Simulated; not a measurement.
CsCl-type CsAu, treated with HSE06 (PAW).

Run with plane-wave cutoff 460 eV, 6×6×6 k mesh, Fermi–Dirac smearing 0.01 eV, scalar-relativistic PAW data made under PBE.

Cell (measured lattice):

```cif
data_AuCs
_chemical_formula_sum 'Au1 Cs1'
_space_group_name_H-M_alt 'P 1'
_space_group_IT_number 1
_cell_length_a 4.25800
_cell_length_b 4.25800
_cell_length_c 4.25800
_cell_angle_alpha 90.000
_cell_angle_beta 90.000
_cell_angle_gamma 90.000
loop_
_space_group_symop_operation_xyz
  'x, y, z'
loop_
_atom_site_label
_atom_site_type_symbol
_atom_site_fract_x
_atom_site_fract_y
_atom_site_fract_z
_atom_site_occupancy
Au1 Au 0.00000 0.00000 0.00000 1
Cs1 Cs 0.50000 0.50000 0.50000 1
```

Question: Estimate the band gap, smallest direct gap on the k points sampled and Γ–Γ gap that the calculation returns.

Answer: 
* **band gap**: 1.15 eV (on the SCF k mesh)
* **smallest direct gap on the k points sampled**: 1.79 eV
* **Γ–Γ gap**: 7.59 eV

Note: cell and atoms aren't relaxed at this level (pressure 1.0 GPa).

Spin–orbit coupling is not included; with these elements it can move the gap by several tenths of an eV or more.

The computed numbers hold no vibrational or temperature effects.

Cost on a shared machine: very roughly 100 core-seconds.
